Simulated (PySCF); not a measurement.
# singlet C4H8: HF/6-31G(d) (spherical functions)

Aim: a single-point energy of singlet C4H8. Input form: a Python script.

The results are computed with PySCF 2.14.0.

12 further runs of the same task are left out: 12 set aside as unsound or not needed.

## Step 1: The system as given

C4H8: 12 atoms, total charge 0, spin state singlet. SMILES of the parent species: `[CH2-][CH]CC`. Geometry: relaxed at GFN2-xTB. This is one conformer, not always the lowest. That shape belongs to the parent species and isn't relaxed for this state.

Bond lengths: C1–C2 1.454 Å, C2–C3 1.495 Å, C3–C4 1.560 Å, C1–H5 1.101 Å, C1–H6 1.100 Å, C2–H7 1.102 Å, C3–H8 1.106 Å, C3–H9 1.099 Å, C4–H10 1.088 Å, C4–H11 1.097 Å, C4–H12 1.091 Å. Some angles: C1–C2–C3 118.0°, C2–C3–C4 115.8°, C1–C2–H7 114.4°, C3–C2–H7 112.6°, C2–C1–H5 114.7°, C2–C1–H6 114.6°, C2–C3–H8 110.6°, C2–C3–H9 109.4°, C4–C3–H8 106.6°, C4–C3–H9 106.8°.

## Step 2: A single-point energy at HF/6-31G(d) (spherical functions)

job.py reads:

```python
from pyscf import gto

mol = gto.M(
    atom='''
C   -1.076780   0.984960   1.167340
C   -0.963100   0.544870  -0.213440
C   -0.135860  -0.668070  -0.496690
C    1.407600  -0.479780  -0.376900
H   -1.315740   0.186280   1.886450
H   -1.735570   1.853290   1.318530
H   -0.784730   1.357110  -0.936870
H   -0.330430  -1.042210  -1.518790
H   -0.413300  -1.470200   0.201350
H    1.640900  -0.115190   0.621030
H    1.957380  -1.412850  -0.552180
H    1.749640   0.261790  -1.099830
''',
    spin=0,
    max_memory=1860,
    verbose=4,
    basis='6-31g*',
)

calc0 = mol.RHF()
calc0.conv_tol = 0.0001
calc0.kernel()

e_tot = calc0.e_tot
print('Final energy', e_tot)
```

Launch:

```sh
$ OMP_NUM_THREADS=1 python job.py
```

Log:

```text
PySCF version 2.14.0

[INPUT] num. atoms = 12
[INPUT] num. electrons = 32
[INPUT] charge = 0
[INPUT] spin (= nelec alpha-beta = 2S) = 0
[INPUT] symmetry False subgroup None
[INPUT] Mole.unit = angstrom
[INPUT] Symbol           X                Y                Z      unit          X                Y                Z       unit  Magmom
[INPUT]  1 C     -1.076780000000   0.984960000000   1.167340000000 AA   -2.034819296409   1.861304643652   2.205952894250 Bohr   0.0
[INPUT]  2 C     -0.963100000000   0.544870000000  -0.213440000000 AA   -1.819995230569   1.029655073492  -0.403343144027 Bohr   0.0
[INPUT]  3 C     -0.135860000000  -0.668070000000  -0.496690000000 AA   -0.256738191283  -1.262469332038  -0.938608068810 Bohr   0.0
[INPUT]  4 C      1.407600000000  -0.479780000000  -0.376900000000 AA    2.659978492938  -0.906652800044  -0.712237776349 Bohr   0.0
[INPUT]  5 H     -1.315740000000   0.186280000000   1.886450000000 AA   -2.486388251135   0.352018182484   3.564873847686 Bohr   0.0
[INPUT]  6 H     -1.735570000000   1.853290000000   1.318530000000 AA   -3.279751970011   3.502210529395   2.491660587023 Bohr   0.0
[INPUT]  7 H     -0.784730000000   1.357110000000  -0.936870000000 AA   -1.482924781730   2.564566220908  -1.770427714321 Bohr   0.0
[INPUT]  8 H     -0.330430000000  -1.042210000000  -1.518790000000 AA   -0.624422203340  -1.969491464283  -2.870097140728 Bohr   0.0
[INPUT]  9 H     -0.413300000000  -1.470200000000   0.201350000000 AA   -0.781023807283  -2.778275348336   0.380496355181 Bohr   0.0
[INPUT] 10 H      1.640900000000  -0.115190000000   0.621030000000 AA    3.100851597799  -0.217677552289   1.173576615139 Bohr   0.0
[INPUT] 11 H      1.957380000000  -1.412850000000  -0.552180000000 AA    3.698912121701  -2.669899555092  -1.043468971462 Bohr   0.0
[INPUT] 12 H      1.749640000000   0.261790000000  -1.099830000000 AA    3.306340416584   0.494711402150  -2.078377483580 Bohr   0.0

nuclear repulsion = 116.021548854427
number of shells = 40
number of NR pGTOs = 140
number of NR cGTOs = 72
basis = 6-31g*
ecp = {}

******** <class 'pyscf.scf.hf.RHF'> ********
method = RHF
initial guess = minao
damping factor = 0
level_shift factor = 0
DIIS = <class 'pyscf.scf.diis.CDIIS'>
diis_start_cycle = 1
diis_space = 8
diis_damp = 0
SCF conv_tol = 0.0001
SCF conv_tol_grad = None
SCF max_cycles = 50
direct_scf = True
direct_scf_tol = 1e-13
Set gradient conv threshold to 0.01
Initial guess from minao.
init E= -156.357743007791
  HOMO = -0.245113615430919  LUMO = -0.00213993019265812  gap/eV = 6.61165
cycle= 1 E= -156.011388942152  delta_E= 0.346  |g|= 0.319  |ddm|=  2.7
  HOMO = -0.35655470744684  LUMO = 0.0945546189383681  gap/eV = 12.27531
cycle= 2 E= -156.04876140226  delta_E= -0.0374  |g|= 0.0968  |ddm|= 0.368
  HOMO = -0.336125804541317  LUMO = 0.12112549569184  gap/eV = 12.44244
cycle= 3 E= -156.051644136684  delta_E= -0.00288  |g|= 0.0501  |ddm|= 0.135
  HOMO = -0.340719883401051  LUMO = 0.116875145957344  gap/eV = 12.45179
cycle= 4 E= -156.052365997014  delta_E= -0.000722  |g|= 0.00846  |ddm|= 0.053
  HOMO = -0.342520233853024  LUMO = 0.115702428172805  gap/eV = 12.46887
cycle= 5 E= -156.052391282037  delta_E= -2.53e-05  |g|= 0.00237  |ddm|= 0.0113
  HOMO = -0.341922052972173  LUMO = 0.116327367055321  gap/eV = 12.46960
Extra cycle  E= -156.052394238591  delta_E= -2.96e-06  |g|= 0.00117  |ddm|= 0.00409
converged SCF energy = -156.052394238591
Final energy -156.05239423859064
```

Wall time 1.4 s (1 thread of Arm Neoverse V1, shared host); peak memory 0.14 GiB.

## Step 3: Outcome

At HF/6-31G* (spherical functions):

```
     quantity          value
 total energy  -156.05239 Eh
dipole moment         0.43 D
  HOMO energy       -9.30 eV
  LUMO energy        3.17 eV
HOMO–LUMO gap       12.47 eV
```
